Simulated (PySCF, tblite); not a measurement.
**sulfur dioxide and bromide**

A gas-phase complex of sulfur dioxide and bromide; charge -1, singlet. The structure comes from a short search (6 tight-binding starts) and was relaxed by PBE0-D3(BJ)/def2-TZVPD; another way of binding may lie lower. No frequency run checks that it is a minimum.

```tsv
part	name	SMILES	atoms	charge	multiplicity
1	sulfur dioxide	O=S=O	1–3	0	1
2	bromide	[Br-]	4	-1	1
```

```tsv
atom	part	x (Å)	y (Å)	z (Å)
O1	1	-1.184	0.590	0.254
S2	1	-0.276	-0.386	-0.326
O3	1	1.083	-0.327	0.186
Br4	2	-1.182	-2.686	0.671
```

Contacts between parts, classed by geometry: S2···Br4 2.666 Å (partial bond).

Interaction energies are complex less parts, with the parts frozen as they stand in it; counterpoise-corrected, in kcal/mol (PySCF).

Problem. How strongly do the parts interact, level by level?

Solution. 
```csv
level,interaction,superposition error removed
wB97M-D3(BJ)/def2-TZVPD,-20.12,-0.14
PBE0-D3(BJ)/def2-TZVPD,-25.65,-0.16
```

Problem. What holds them together? Decompose the wB97M-D3(BJ)/def2-TZVPD energy: frozen parts, their antisymmetrised product, then relaxation.

Solution. electrostatic -50.6, Pauli repulsion +70.5, orbital relaxation -38.8, dispersion correction -1.3 kcal/mol, which sum to the value before the counterpoise correction; the Pauli term holds the exchange-correlation of the frozen density too. Of the attraction, 56 % is electrostatic, 43 % is orbital relaxation, 1 % is dispersion correction.

The parts were also relaxed and run alone, at the levels used for the complex: shieldings by PBE0/aug-pcSseg-2; core levels by delta-SCF with SCAN, aug-pcX-2 on the ionised atom and aug-pcseg-1 elsewhere, spin-free X2C (2p3/2 is the spin-free 2p value less a third of a first-order spin-orbit splitting).

Values alone: shielding of S2 (ppm): -267.2; shielding of Br4 (ppm): 3127.3; O1 1s core level (eV): 539.71; S2 2p3/2 core level (eV): 174.98.

Problem. What does binding change?

Solution. 
```csv
property,alone,in the complex,change
shielding of S2 (ppm),-267.2,-205.8,+61.4
shielding of Br4 (ppm),3127.3,1744.2,-1383.1
O1 1s core level (eV),539.71,532.85,-6.85
S2 2p3/2 core level (eV),174.98,168.19,-6.78
```

Shieldings and excitations lack spin-orbit coupling, which matters at and next to atoms heavier than Zn.

Cost: 5 timed runs behind this (inputs of 4 atoms), on one thread of Arm Neoverse N1. Among them: PBE0/aug-pcSseg-2 NMR shielding in PySCF, 55 s. The hosts were shared with other jobs.
